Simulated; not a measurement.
`CNC(O)(F)F` and `CNC(O)F` differ in one atom or group.

PBE0-D4/def2-TZVP geometries, multiplicity 1. Each molecule was computed in one conformer, which needn't be the lowest.

```json
{"property": "HOMO–LUMO gap (PBE/def2-TZVPP) / eV", "`CNC(O)(F)F`": "6.36"}
{"property": "HOMO energy (ωB97M-V/def2-TZVPP) / eV", "`CNC(O)(F)F`": "-10.26"}
{"property": "HOMO–LUMO gap (B3LYP/def2-TZVPP) / eV", "`CNC(O)(F)F`": "8.15"}
{"property": "HOMO energy (PBE/def2-TZVPP) / eV", "`CNC(O)(F)F`": "-6.30"}
{"property": "HOMO energy (B3LYP/def2-TZVPP) / eV", "`CNC(O)(F)F`": "-7.62"}
{"property": "size of the dipole moment (ωB97M-V/def2-TZVPP) / D", "`CNC(O)(F)F`": "2.88"}
```

(1) What does the change do to each property? (Estimate.)

Answers

(1) The program gave:
| property | `CNC(O)F` | shift |
| --- | --- | --- |
| HOMO–LUMO gap (PBE/def2-TZVPP) / eV | 6.15 | -0.21 |
| HOMO energy (ωB97M-V/def2-TZVPP) / eV | -9.89 | 0.37 |
| HOMO–LUMO gap (B3LYP/def2-TZVPP) / eV | 7.89 | -0.26 |
| HOMO energy (PBE/def2-TZVPP) / eV | -5.98 | 0.32 |
| HOMO energy (B3LYP/def2-TZVPP) / eV | -7.26 | 0.36 |
| size of the dipole moment (ωB97M-V/def2-TZVPP) / D | 2.74 | -0.14 |

With PBE0 the HOMO rises by 0.36 eV and the LUMO rises by 0.09 eV, so the gap narrows by about 0.27 eV. PBE moves the HOMO by 0.32 eV and ωB97M-V by 0.37 eV. Dipoles are sizes alone; their direction can turn.

B3LYP here is the variant with VWN-RPA as its local correlation; programs differ in this.

Positive LUMOs are unbound, so they and the gaps depend on the basis.

Wall-clock times of runs on species here (11 atoms): PBE0-D4/def2-TZVPP single point (2 runs), 1.8 to 3.2 s each; B97M-V/def2-TZVPP single point, 9 s; wB97M-V/def2-TZVPP single point (2 runs), 7 to 13 s each; PBE0-D4/def2-TZVP relaxation (2 runs), 18 to 37 s each; PBE0-D4/def2-TZVP vibrational analysis, 2.6 min. They ran on 4 threads of Arm Neoverse V1 or Arm Neoverse V2 (where recorded). Some hosts were shared with other jobs. The program was a development build.
